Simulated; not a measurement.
Two spin states of SiH, each at its own minimum; 2S+1 = 2, 4 were tried, and the measured ground state has 2.

```tsv
level	energy of the multiplicity-4 state above the multiplicity-2 state (kcal/mol)	minus CCSD(T)/def2-TZVPP
PBE/def2-TZVPP	37.08	-0.98
PBE0/def2-TZVPP	36.15	-1.92
wB97X-V/def2-TZVPP	44.11	6.05
CCSD/def2-TZVPP	37.97	-0.10
CCSD(T)/def2-TZVPP	38.06	0.00
```

 The comparison column counts from a level with limits of its own.

The rows run from 36.15 (PBE0/def2-TZVPP) to 44.11 kcal/mol (wB97X-V/def2-TZVPP). The 3 functionals in def2-TZVPP without D3 or D4 span 7.97, from PBE0 to wB97X-V.

Each state is the lowest solution found for its spin in def2 and cc sets.

Cores are frozen in the correlated methods.

Run with an electronic-structure code (Gaussian basis) for Hartree–Fock, density functionals and correlated methods. Each number belongs to the level named beside it.

The program is a quantum-chemistry and plane-wave code.
